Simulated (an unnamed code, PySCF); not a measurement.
Molecule: acetic acid, C$_{2}$H$_{4}$O$_{2}$, charge 0, multiplicity 1. 
Geometry from a B3LYP-D3(BJ)/def2-TZVP (unnamed code) optimisation:
```xyz
8

C     -0.0002     0.1555     0.0020
O      0.1796     1.3444     0.0215
O     -1.2408    -0.3915    -0.0081
H     -1.8728     0.3444     0.0037
C      1.0672    -0.8999    -0.0128
H      2.0452    -0.4283    -0.0186
H      0.9651    -1.5397     0.8649
H      0.9497    -1.5333    -0.8929
```
Charge 0, spin multiplicity 1.

Dipole moments at this geometry, in debye (magnitudes).

| level | program | dipole (D) |
|---|---|---|
| HF/def2-TZVPD | PySCF | (withheld) |
| SVWN5/def2-TZVPD | PySCF | 1.76 |
| BLYP/def2-TZVPD | unnamed code | 1.73 |
| B3LYP/def2-TZVPD | unnamed code | 1.78 |
| r2SCANh/def2-TZVPD | unnamed code | 1.79 |
| r2SCAN0/def2-TZVPD | unnamed code | 1.82 |
| M06-2X/def2-TZVPD | PySCF | 1.78 |
| HSE06/def2-TZVPD | unnamed code | 1.78 |
| LC-wPBE/def2-TZVPD | unnamed code | 1.79 |
| CCSD(T)/aug-cc-pVDZ | unnamed code | (withheld) |

Problem. What belongs in the gaps?

Solution. 
- HF/def2-TZVPD, dipole (D): 1.98
- CCSD(T)/aug-cc-pVDZ, dipole (D): 1.66

Measured: 1.70 D (NIST CCCBDB, as tabulated in the package chemicals), a vibrational average, which may belong to another conformer or a mix. This is an older compilation, not checked against later work.
